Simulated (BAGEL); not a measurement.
# HF/def2-SV(P) (density fitting with svp-jkfit) run of [SiH3]− (SMILES [SiH3-])

What is the energy difference between two shapes of [SiH3]− at HF/def2-SV(P) (density fitting with svp-jkfit)? 

The results are computed with BAGEL 1.2.2.

12 further runs of the same task are left out: 5 that didn't finish, 7 set aside as unsound or not needed.

**1. The system as given**

[SiH3]− has 4 atoms, charge -1, and is taken as a singlet. As SMILES, `[SiH3-]`. Geometry: relaxed at PBE0-D4/def2-TZVPD.

Bond lengths: Si1–H2 1.546 Å, Si1–H3 1.546 Å, Si1–H4 1.546 Å. Angles: H2–Si1–H3 94.1°, H2–Si1–H4 94.1°, H3–Si1–H4 94.1°.

**2. Energy and gradient at HF/def2-SV(P) (density fitting with svp-jkfit)**

File input.json:

```json
{ "bagel" : [

{
  "title" : "molecule",
  "basis" : "def2-sv_p_.json",
  "df_basis" : "svp-jkfit",
  "geometry" : [
    { "atom" : "Si", "xyz" : [     1.01988519,    -0.09580911,    -0.56861859 ] },
    { "atom" : "H", "xyz" : [     0.80615716,     1.17597657,     2.05205360 ] },
    { "atom" : "H", "xyz" : [    -0.56408325,    -2.42584143,     0.20182275 ] },
    { "atom" : "H", "xyz" : [    -1.26195911,     1.34586295,    -1.68525776 ] }
  ]
},

{
  "title" : "force",
  "method" : [
    {
      "title" : "hf",
      "charge" : -1
    }
  ]
}

]}
```

The basis set def2-SV(P) is read from a file made from the Basis Set Exchange's data (not shown).

Started as:

```console
$ BAGEL_NUM_THREADS=1 BAGEL input.json > input.out
```

Output:

```text
* using 1 threads per process

  ===============================================================
  ===============================================================

  *** Geometry ***

  { "atom" : "Si", "xyz" : [      1.019885,     -0.095809,     -0.568619 ] },
  { "atom" : "H", "xyz" : [      0.806157,      1.175977,      2.052054 ] },
  { "atom" : "H", "xyz" : [     -0.564083,     -2.425841,      0.201823 ] },
  { "atom" : "H", "xyz" : [     -1.261959,      1.345863,     -1.685258 ] },

  Number of auxiliary basis functions:      182

  Since a DF basis is specified, we compute 2- and 3-index integrals:
    o Being stored without compression. Storage requirement is 0.001 GB

  Number of basis functions:       24
  Number of electrons      :       17

    * METHOD: MOLECULE                             0.02

  The gradients will be computed analytically.

  *** RHF ***

  === Nuclear Repulsion ===
    15.0809836678

      * DIIS with orbital gradients will be used.

  === RHF iteration (def2-sv_p_.json) ===
      0       -290.50343754          0.01329987           0.00
      1       -290.52596849          0.00369452           0.00
      2       -290.52790654          0.00099618           0.00
      3       -290.52815147          0.00015857           0.00
      4       -290.52816105          0.00003309           0.00
      5       -290.52816158          0.00000475           0.00
      6       -290.52816159          0.00000066           0.00
      7       -290.52816159          0.00000011           0.00
      8       -290.52816159          0.00000001           0.00
      9       -290.52816159          0.00000000           0.00
    * SCF iteration converged.

    * Permanent dipole moment:
           (    0.067842,    -0.006366,    -0.037987) a.u.

  * Nuclear energy gradient

    o Atom   0
        x          0.0000242383
        y         -0.0000032836
        z          0.0000118533
    o Atom   1
        x         -0.0011146466
        y         -0.0011123058
        z         -0.0018169283
    o Atom   2
        x          0.0002117532
        y          0.0023838326
        z         -0.0000122495
    o Atom   3
        x          0.0008786550
        y         -0.0012682432
        z          0.0018173245
  * Gradient computed with                              0.07

    * METHOD: FORCE                                0.12

  ===============================================================
```

Wall time 0.26 s (1 thread of Arm Neoverse V1, shared host).

**3. The distorted shape**

File input.json:

```json
{ "bagel" : [

{
  "title" : "molecule",
  "basis" : "def2-sv_p_.json",
  "df_basis" : "svp-jkfit",
  "angstrom" : false,
  "geometry" : [
    { "atom" : "Si", "xyz" : [  1.04147342, -0.23704913, -0.38067399 ] },
    { "atom" : "H", "xyz" : [  0.71836049,  1.42387840,  1.83760748 ] },
    { "atom" : "H", "xyz" : [ -0.41405411, -2.56836268,  0.18225086 ] },
    { "atom" : "H", "xyz" : [ -1.24469268,  1.26876968, -1.20636336 ] }
  ]
},
{
  "title" : "force",
  "method" : [
    { "title" : "hf", "charge" : -1 }
  ]
}

]}
```

The basis set def2-SV(P) is read from a file made from the Basis Set Exchange's data (not shown).

Started as:

```console
$ BAGEL_NUM_THREADS=1 BAGEL input.json > input.out
```

Output:

```text
* using 1 threads per process

  ===============================================================
  ===============================================================

  *** Geometry ***

  { "atom" : "Si", "xyz" : [      1.041473,     -0.237049,     -0.380674 ] },
  { "atom" : "H", "xyz" : [      0.718360,      1.423878,      1.837607 ] },
  { "atom" : "H", "xyz" : [     -0.414054,     -2.568363,      0.182251 ] },
  { "atom" : "H", "xyz" : [     -1.244693,      1.268770,     -1.206363 ] },

  Number of auxiliary basis functions:      182

  Since a DF basis is specified, we compute 2- and 3-index integrals:
    o Being stored without compression. Storage requirement is 0.001 GB

  Number of basis functions:       24
  Number of electrons      :       17

    * METHOD: MOLECULE                             0.02

  The gradients will be computed analytically.

  *** RHF ***

  === Nuclear Repulsion ===
    15.6443469252

      * DIIS with orbital gradients will be used.

  === RHF iteration (def2-sv_p_.json) ===
      0       -290.48837785          0.01378647           0.00
      1       -290.51269016          0.00384514           0.00
      2       -290.51472177          0.00106104           0.00
      3       -290.51499556          0.00017700           0.00
      4       -290.51500608          0.00004012           0.00
      5       -290.51500663          0.00000849           0.00
      6       -290.51500665          0.00000224           0.00
      7       -290.51500665          0.00000045           0.00
      8       -290.51500665          0.00000010           0.00
      9       -290.51500665          0.00000002           0.00
     10       -290.51500665          0.00000001           0.00
    * SCF iteration converged.

    * Permanent dipole moment:
           (    0.120291,     0.138429,    -0.211292) a.u.

  * Nuclear energy gradient

    o Atom   0
        x         -0.0170589860
        y         -0.0139211849
        z          0.0284128017
    o Atom   1
        x         -0.0056032562
        y         -0.0000474356
        z         -0.0344695510
    o Atom   2
        x          0.0115799161
        y          0.0148129736
        z         -0.0148709002
    o Atom   3
        x          0.0110823261
        y         -0.0008443531
        z          0.0209276495
  * Gradient computed with                              0.07

    * METHOD: FORCE                                0.12

  ===============================================================
```

Run time: 0.26 s. Hardware: 1 thread of Arm Neoverse V1, shared host.

**4. Outcome**

Level: HF/def2-SV(P) (density fitting with svp-jkfit).

| quantity | value |
| --- | --- |
| first shape: total energy | -290.52816 Eh |
| first shape: largest force on an atom | 0.124 eV/Å |
| distorted shape: total energy | -290.51501 Eh |
| distorted shape: largest force on an atom | 1.848 eV/Å |
| energy change with the atoms displaced | 0.358 eV |

**Reading.** With the atoms displaced the energy rises by 0.36 eV (34.5 kJ/mol). The first shape isn't relaxed at this level, so the change isn't measured from a minimum.
